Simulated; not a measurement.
# C4H12N2 (1,2-diamino-2-methylpropane) at revPBE/6-31G(d) (spherical functions)

What is the vertical ionisation energy of C4H12N2 (1,2-diamino-2-methylpropane) at revPBE/6-31G* (spherical functions)? 

Program for the calculation: unnamed code.

21 further runs of the same task are left out: 21 set aside as unsound or not needed. Runs told in other sessions of the task aren't counted.

## Step 1: Starting point

C4H12N2 has 18 atoms, charge 0, and is taken as a singlet. SMILES: `CC(C)(N)CN`. The shape is that of a PBE0-D4/def2-TZVP optimisation. This is one conformer, not always the lowest.

Some bond lengths: C1–C2 1.521 Å, C2–C3 1.526 Å, C2–N4 1.464 Å, C2–C5 1.539 Å, C5–N6 1.446 Å, C1–H7 1.091 Å, C1–H8 1.094 Å, C1–H9 1.093 Å, C3–H10 1.094 Å, C3–H11 1.094 Å, C3–H12 1.094 Å, N4–H13 1.014 Å, N4–H14 1.013 Å, C5–H15 1.098 Å, C5–H16 1.094 Å, N6–H17 1.012 Å. Some angles: C1–C2–C3 109.9°, C1–C2–N4 107.8°, C1–C2–C5 110.9°, C3–C2–N4 112.7°, C3–C2–C5 108.7°, N4–C2–C5 106.8°, C2–C5–N6 116.5°, C2–C1–H7 110.9°, C2–C1–H8 110.7°, C2–C1–H9 110.9°.

## Step 2: A single-point energy at revPBE/6-31G(d) (spherical functions)

Contents of job.yaml:

```yaml
crystal:
  periodic: [false, false, false]
  atoms:
    - symbol: C
      position_ang: [0.301270, -1.355490, 0.576760]
    - symbol: C
      position_ang: [0.161200, -0.068200, -0.220300]
    - symbol: C
      position_ang: [1.533350, 0.400300, -0.697460]
    - symbol: N
      position_ang: [-0.763140, -0.324680, -1.326430]
    - symbol: C
      position_ang: [-0.469870, 1.043080, 0.637610]
    - symbol: N
      position_ang: [-1.790700, 0.780650, 1.164300]
    - symbol: H
      position_ang: [-0.674710, -1.717820, 0.904560]
    - symbol: H
      position_ang: [0.762010, -2.139460, -0.031720]
    - symbol: H
      position_ang: [0.933180, -1.203010, 1.455020]
    - symbol: H
      position_ang: [2.209070, 0.588530, 0.142120]
    - symbol: H
      position_ang: [1.998060, -0.351650, -1.341370]
    - symbol: H
      position_ang: [1.446640, 1.328390, -1.270830]
    - symbol: H
      position_ang: [-0.761280, 0.458290, -1.971340]
    - symbol: H
      position_ang: [-0.469550, -1.138890, -1.853300]
    - symbol: H
      position_ang: [-0.519110, 1.947970, 0.017280]
    - symbol: H
      position_ang: [0.204060, 1.280450, 1.466690]
    - symbol: H
      position_ang: [-1.747850, 0.108200, 1.919160]
    - symbol: H
      position_ang: [-2.352570, 0.363330, 0.429290]
basis:
  gaussian:
    orbitals: 6-31G_st_-spherical.json
accuracy: high
output:
  orbitals: {seedname: orbitals}
hamiltonian:
  xc: {name: revPBE}
```

The basis set 6-31G* is read from a file made from the Basis Set Exchange's data (not shown).

Command:

```console
$ dft run job.yaml --threads 1 --pin off --max-ram 3480MiB --events-out events.jsonl --progress --plain --runs-dir runs
```

The program printed:

```text
Warning: RAYON_NUM_THREADS=1 ignored (pool sized by the plan → 1); use --threads N
Functional definition: revPBE
  name "revPBE"
  parameter kappa = 1.245
  parameter beta = 0.06672455060314922
  exchange = pbe_x(kappa = kappa, mu = beta*pi^2/3)
  correlation = pbe_c(beta = beta)
2838 factors; integrals over basis functions are off by at most 3.5e-9 eV
mean field evaluation 1: about -7305.0545 eV, gradient 8.4e1 eV
mean field evaluation 2: about -7282.1289 eV, gradient 1.3e2 eV
mean field evaluation 4: about -7320.9723 eV, gradient 6.8e0 eV
mean field evaluation 8: about -7321.0603 eV, gradient 6.3e-2 eV
mean field evaluation 16: about -7321.0603 eV, gradient 5.7e-6 eV
mean field -7321.06030990 eV, -269.0440039961 hartree, gradient 6.1e-8 eV, S^2 0.000000; 0 other end points of the search recorded, 0 dependent functions left out
reference -7321.06031331 eV, -269.0440041213 hartree; 25, 25 occupied and 83, 83 virtual orbitals, 2838 factors
Total energy: -7321.06031331 eV, -269.0440041213 hartree
```

It took 14 s on 1 thread of Arm Neoverse V2, shared host; peak memory 0.38 GiB.

## Step 3: The doublet cation

Contents of input.yaml:

```yaml
crystal:
  periodic: [false, false, false]
  atoms:
    - {symbol: C, position_ang: [0.301270, -1.355490, 0.576760]}
    - {symbol: C, position_ang: [0.161200, -0.068200, -0.220300]}
    - {symbol: C, position_ang: [1.533350, 0.400300, -0.697460]}
    - {symbol: "N", position_ang: [-0.763140, -0.324680, -1.326430]}
    - {symbol: C, position_ang: [-0.469870, 1.043080, 0.637610]}
    - {symbol: "N", position_ang: [-1.790700, 0.780650, 1.164300]}
    - {symbol: H, position_ang: [-0.674710, -1.717820, 0.904560]}
    - {symbol: H, position_ang: [0.762010, -2.139460, -0.031720]}
    - {symbol: H, position_ang: [0.933180, -1.203010, 1.455020]}
    - {symbol: H, position_ang: [2.209070, 0.588530, 0.142120]}
    - {symbol: H, position_ang: [1.998060, -0.351650, -1.341370]}
    - {symbol: H, position_ang: [1.446640, 1.328390, -1.270830]}
    - {symbol: H, position_ang: [-0.761280, 0.458290, -1.971340]}
    - {symbol: H, position_ang: [-0.469550, -1.138890, -1.853300]}
    - {symbol: H, position_ang: [-0.519110, 1.947970, 0.017280]}
    - {symbol: H, position_ang: [0.204060, 1.280450, 1.466690]}
    - {symbol: H, position_ang: [-1.747850, 0.108200, 1.919160]}
    - {symbol: H, position_ang: [-2.352570, 0.363330, 0.429290]}
basis:
  gaussian: {orbitals: 6-31G_st_-spherical.json}
total_charge: 1
magnetization: {spin_polarized: true, initial_magnetization: 1}
hamiltonian: {xc: {name: revPBE}}
accuracy: high
output: {orbitals: {seedname: orbitals}}
```

The basis set 6-31G* is read from a file made from the Basis Set Exchange's data (not shown).

Command:

```console
$ dft run input.yaml --threads 1 --pin off --max-ram 3480MiB --events-out events.jsonl --progress --plain --runs-dir runs
```

The program printed, shortened:

```text
Warning: RAYON_NUM_THREADS=1 ignored (pool sized by the plan → 1); use --threads N
[... 6 set-up lines as earlier in the session ...]
2838 factors; integrals over basis functions are off by at most 3.5e-9 eV
mean field evaluation 1: about -7291.7148 eV, gradient 6.7e1 eV
mean field evaluation 2: about -7239.0019 eV, gradient 1.1e2 eV
mean field evaluation 4: about -7309.6790 eV, gradient 2.5e1 eV
mean field evaluation 8: about -7311.9420 eV, gradient 1.3e1 eV
mean field evaluation 16: about -7313.1243 eV, gradient 2.3e0 eV
mean field evaluation 32: about -7312.9211 eV, gradient 1.5e-6 eV
mean field -7313.14370613 eV, -268.7530741736 hartree, gradient 1.6e-8 eV, S^2 0.751633; 1 other end points of the search recorded, 0 dependent functions left out
reference -7313.14370952 eV, -268.7530742978 hartree; 25, 24 occupied and 83, 84 virtual orbitals, 2838 factors
Total energy: -7313.14370952 eV, -268.7530742978 hartree
```

It took 36 s on 1 thread of Arm Neoverse V2, shared host; peak memory 0.47 GiB.

## Step 4: Results

At revPBE/6-31G* (spherical functions):

```
                                          quantity          value
                     singlet C4H12N2: total energy  -269.04400 Eh
                      singlet C4H12N2: HOMO energy       -4.61 eV
                      singlet C4H12N2: LUMO energy        1.33 eV
                    singlet C4H12N2: HOMO–LUMO gap        5.95 eV
                      doublet cation: total energy  -268.75307 Eh
doublet cation: HOMO energy (highest over α and β)      -11.29 eV
 doublet cation: LUMO energy (lowest over α and β)      -11.05 eV
                              doublet cation: ⟨S²⟩          0.752
vertical ionisation energy (to the doublet cation)       7.917 eV
```

In words: The vertical ionisation energy comes to 7.92 eV (764 kJ/mol). The negative HOMO energy of the first species, 4.61 eV, lies 3.30 eV below that difference.
